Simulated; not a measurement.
N (SMILES [N]), quartet. Base run: HF/def2-SV(P).

Input for the program:
Input:
```yaml
crystal:
  periodic: [false, false, false]
  atoms:
    - {symbol: N, position_ang: [0.00000000, 0.00000000, 0.00000000]}
basis:
  gaussian:
    orbitals: def2-SV_P_.json
hamiltonian:
  xc: hf
magnetization: {spin_polarized: true, initial_magnetization: 3}
```
The basis file holds def2-SV(P) in the JSON format of the Basis Set Exchange.

Variants of this job, named by their change:

```
change                                                           ΔE vs base (kcal/mol)   <S^2>
---------------------------------------------------------------  ---------------------  ------
base                                                                             0.000   3.757
charge = -1; multiplicity = 1                                                        ?   0.000
reference = restricted open-shell                                                    ?   3.750
charge = 0; multiplicity = 8; reference = restricted open-shell                10232.9  15.750
charge = 0; multiplicity = 8                                                   10232.9  15.750
charge = 1; multiplicity = 3                                                         ?       ?
charge = 0; multiplicity = 2                                                     39.52   1.759
charge = 2; multiplicity = 4                                                    1106.8   3.750
charge = 0; multiplicity = 6                                                     563.6   8.750
charge = 1; multiplicity = 1                                                     402.2   0.000
charge = 2; multiplicity = 4; reference = restricted open-shell                 1106.8   3.750
```

Fill in the missing entries.


- charge = -1; multiplicity = 1, ΔE vs base (kcal/mol): 135.9
- reference = restricted open-shell, ΔE vs base (kcal/mol): 2.26
- charge = 1; multiplicity = 3, ΔE vs base (kcal/mol): 323.7
- charge = 1; multiplicity = 3, <S^2>: 2.006

All states are at the same geometry, so the differences are vertical. Another spin state of an ion may lie lower. Anions depend strongly on diffuse functions, and one that lies above the neutral species isn't bound at this level. A row whose <S^2> is well above S(S+1) is a mixture of spin states.
